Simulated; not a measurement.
System: dichloromethane, CH$_{2}$Cl$_{2}$, charge 0, multiplicity 1. SMILES: ClCCl
Geometry from a B3LYP-D3(BJ)/def2-TZVP optimisation:
```
C
H 1 1.0832
H 1 1.0832 2 111.91
Cl 1 1.7804 2 108.02 3 118.77
Cl 1 1.7804 2 108.02 3 -118.77
```

B3LYP/6-311+G** beside other levels, property by property. Terms: non-relativistic; LANL2DZ with its own core potentials from Na on; frozen cores in correlated levels; atomisation electronic, to ground-state atoms; UHF or UKS for open shells; no dispersion term unless named; 6-311+G** with 5d, 6d on Na to Ar; no spin-orbit coupling; 6-31G* and kin with 6d, 5d where marked. Basis-set limits of correlation are two-point, X^-3; Hartree-Fock from the larger set. The bracket is a focal-point correction in the basis named. Ab initio and DFT rows: single points at B3LYP-D3(BJ) geometries, with unscaled harmonic terms from B3LYP/6-31G* at its own minima, enthalpies of formation by atomisation with measured atoms. Sets without +, aug- or the D of def2-TZVPD hold no diffuse functions, which anions need.

Measured values: Active Thermochemical Tables 1.112 (ions: stationary electron), as tabulated in the package chemicals; NIST CCCBDB, as tabulated in the package chemicals; they hold spin-orbit and core effects, anharmonicity. Coupled cluster is a level with limits of its own, used here on species with T1 under 0.025 (0.045 for open shells) and stable references: RI-MP2/CBS(aug-cc-pV(T+d)Z,aug-cc-pV(Q+d)Z)+[CCSD(T)-MP2]/aug-cc-pV(T+d)Z.

```
property                                                                  B3LYP/6-311+G**  B3LYP/STO-3G  B3LYP/LANL2DZ  B3LYP/6-31G*        to compare with
------------------------------------------------------------------------  ------------------------  ---------------------  ----------------------  ---------------------  ---------------------
C-H bond dissociation enthalpy at 298 K, to Cl[CH]Cl + H atom (kcal/mol)                      94.2                  123.1                   102.0                   94.6   96.6 coupled cluster
enthalpy of formation at 298 K (kcal/mol)                                                    -11.9                  -69.9                    13.3                  -14.6         -22.6 measured
atomisation energy (kcal/mol)                                                                359.3                  417.3                   334.1                  362.0  371.4 coupled cluster
size of the dipole moment (D)                                                                 1.81                   1.99                    2.09                   1.84          1.60 measured
deprotonation enthalpy (C-H bond) at 298 K, to Cl[CH-]Cl + H+ (kcal/mol)                     374.0                  440.0                   377.5                  384.2  376.8 coupled cluster
```

As the rows show:
- C-H bond dissociation enthalpy at 298 K, to Cl[CH]Cl + H atom: B3LYP/6-311+G** lies 2.4 kcal/mol below coupled cluster.
- enthalpy of formation at 298 K: B3LYP/6-311+G** lies 10.7 kcal/mol above the measured value.
- atomisation energy: B3LYP/6-311+G** lies 12.1 kcal/mol below coupled cluster.
- size of the dipole moment: B3LYP/6-311+G** lies 0.21 D above the measured value.
- deprotonation enthalpy (C-H bond) at 298 K, to Cl[CH-]Cl + H+: B3LYP/6-311+G** lies 2.8 kcal/mol below coupled cluster.

The properties are those with a value to compare with, at most eight drawn at random. No case is left out for the size of its miss. Left out are saddle points of the reference geometry, anions that the best level run finds unbound, excited spin states, species near biochemistry, cases with under five habitual levels, runs that failed or whose electronic state is in doubt, and table entries that another table contradicts.
